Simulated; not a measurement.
# CHCl2F (dichlorofluoromethane): B3LYP/6-31G(d) (Cartesian functions)

What is the energy change on altering one bond length of CHCl2F (dichlorofluoromethane) at B3LYP/6-31G* (Cartesian functions)? 

The results are computed with an electronic-structure code.

78 further runs of the same task are left out: 78 set aside as unsound or not needed.

### 1 The molecule

CHCl2F: 5 atoms, total charge 0, spin state singlet. As SMILES, `FC(Cl)Cl`. The coordinates come from a PBE0-D4/def2-TZVP relaxation.

Bond lengths: F1–C2 1.340 Å, C2–Cl3 1.759 Å, C2–Cl4 1.759 Å, C2–H5 1.088 Å. Angles: F1–C2–Cl3 109.4°, F1–C2–Cl4 109.4°, Cl3–C2–Cl4 111.6°, F1–C2–H5 109.7°, Cl3–C2–H5 108.4°, Cl4–C2–H5 108.4°.

### 2 The energy at B3LYP/6-31G(d) (Cartesian functions)

in.yaml reads:

```yaml
crystal:
  periodic: [false, false, false]
  atoms:
    - {symbol: F, position_ang: [-0.590600, 0.132500, 1.230400]}
    - {symbol: C, position_ang: [0.006400, 0.099400, 0.030700]}
    - {symbol: Cl, position_ang: [1.459900, -0.886800, 0.126900]}
    - {symbol: Cl, position_ang: [-1.120400, -0.525200, -1.167100]}
    - {symbol: H, position_ang: [0.294600, 1.106400, -0.262500]}
basis:
  gaussian: {orbitals: "6-31G*"}
hamiltonian: {xc: {name: B3LYP}}
accuracy: high
output: {orbitals: {seedname: orbitals}}
```

On the command line:

```sh
dft run in.yaml --threads 1 --pin off --max-ram 3480MiB --events-out events.jsonl --progress --plain --runs-dir runs
```

Standard output:

```text
Warning: RAYON_NUM_THREADS=1 ignored (pool sized by the plan → 1); use --threads N
Functional definition: B3LYP
  name "B3LYP"
  parameter a0 = 0.2
  parameter ax = 0.72
  parameter ac = 0.81
  exchange = (1 - a0 - ax)*slater_x + ax*b88_x + a0*exact_x
  correlation = (1 - ac)*vwn_rpa_c + ac*lyp_c
1468 factors; integrals over basis functions are off by at most 3.1e-9 eV
mean field evaluation 1: about -28813.9869 eV, gradient 2.1e1 eV
mean field evaluation 2: about -28813.5035 eV, gradient 2.9e1 eV
mean field evaluation 4: about -28814.6817 eV, gradient 6.6e-1 eV
mean field evaluation 8: about -28814.7342 eV, gradient 1.3e-1 eV
mean field evaluation 16: about -28814.7342 eV, gradient 1.1e-6 eV
mean field -28814.73424701 eV, -1058.9219522494 hartree, gradient 1.1e-8 eV, S^2 0.000000; 0 other end points of the search recorded, 0 dependent functions left out
reference -28814.73427817 eV, -1058.9219533945 hartree; 25, 25 occupied and 45, 45 virtual orbitals, 1468 factors
Total energy: -28814.73427817 eV, -1058.9219533945 hartree
```

It took 4.2 s on 1 thread of Arm Neoverse V2, shared host; peak memory 0.2 GiB.

### 3 The distorted shape at the same level

input.yaml reads:

```yaml
crystal:
  periodic: [false, false, false]
  atoms:
    - symbol: F
      position_ang: [-0.889116, 0.149051, 1.830283]
    - symbol: C
      position_ang: [0.006400, 0.099400, 0.030700]
    - symbol: Cl
      position_ang: [1.459900, -0.886800, 0.126900]
    - symbol: Cl
      position_ang: [-1.120400, -0.525200, -1.167100]
    - symbol: H
      position_ang: [0.294600, 1.106400, -0.262500]
basis:
  gaussian:
    orbitals: "6-31G*"
hamiltonian:
  xc: {name: B3LYP}
accuracy: high
output: {orbitals: {seedname: orbitals}}
```

On the command line:

```sh
dft run input.yaml --threads 1 --pin off --max-ram 3480MiB --events-out events.jsonl --progress --plain --runs-dir runs
```

Standard output, shortened:

```text
Warning: RAYON_NUM_THREADS=1 ignored (pool sized by the plan → 1); use --threads N
[... 7 set-up lines as earlier in the session ...]
1429 factors; integrals over basis functions are off by at most 3.4e-9 eV
mean field evaluation 1: about -28808.3473 eV, gradient 4.1e1 eV
mean field evaluation 2: about -28576.3740 eV, gradient 2.7e2 eV
mean field evaluation 4: about -28811.7855 eV, gradient 1.0e1 eV
mean field evaluation 8: about -28812.0484 eV, gradient 6.3e-1 eV
mean field evaluation 16: about -28812.0494 eV, gradient 1.7e-5 eV
mean field -28812.04936057 eV, -1058.8232844926 hartree, gradient 1.5e-8 eV, S^2 0.000000; 0 other end points of the search recorded, 0 dependent functions left out
reference -28812.04939259 eV, -1058.8232856692 hartree; 25, 25 occupied and 45, 45 virtual orbitals, 1429 factors
Total energy: -28812.04939259 eV, -1058.8232856692 hartree
```

Run time: 4.2 s. Hardware: 1 thread of Arm Neoverse V2, shared host; peak memory 0.2 GiB.

### 4 What came out

Level: B3LYP/6-31G* (Cartesian functions).

| quantity | value |
| --- | --- |
| first shape: total energy | -1058.92195 Eh |
| first shape: HOMO energy | -8.75 eV |
| first shape: LUMO energy | -0.43 eV |
| first shape: HOMO–LUMO gap | 8.31 eV |
| distorted shape: total energy | -1058.82329 Eh |
| distorted shape: HOMO energy | -8.79 eV |
| distorted shape: LUMO energy | -3.60 eV |
| distorted shape: HOMO–LUMO gap | 5.19 eV |
| energy change with the F1–C2 bond stretched from 1.340 to 2.011 Å | 2.685 eV |

**Reading.** With the F1–C2 bond stretched from 1.340 to 2.011 Å the energy rises by 2.68 eV (62 kcal/mol). The first shape isn't relaxed at this level, so the change isn't measured from a minimum.
